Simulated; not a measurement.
Isomers of C3H6ClF, relaxed with PBE0-D4/def2-TZVP; electronic energies, one conformer each and not always the lowest. Functionals use def2-TZVPP; CBS adds triple-zeta CCSD(T) − MP2 to the MP2 limit of def2-TZVPP and def2-QZVPP.

Task: Order them by energy at frozen-core CCSD(T)/CBS, lowest first. (An estimate is asked.)
A. `CC(Cl)CF`
B. `CC(C)(F)Cl`
C. `CC(F)CCl`

Result: B (0.0 kcal/mol), C (5.0 kcal/mol), A (6.1 kcal/mol).

Task: How do B3LYP-D4, PBE0-D4, PBE-D4, B2PLYP place them (kcal/mol, against `CC(C)(F)Cl`)? (Estimate.)

Result: the program gave:
```tsv
isomer	B3LYP-D4	PBE0-D4	PBE-D4	B2PLYP
`CC(F)CCl`	4.8	5.1	5.5	4.8
`CC(Cl)CF`	6.1	6.4	6.8	6.0
```

B3LYP here is the variant with VWN-RPA as its local correlation; programs differ in this.

Wall-clock times of runs on species here: PBE0-D4/def2-TZVP vibrational analysis (2 runs), 2.4 to 3.9 min each. They ran on 4 threads of Arm Neoverse N1 or Arm Neoverse V1. Shared hosts; development build.
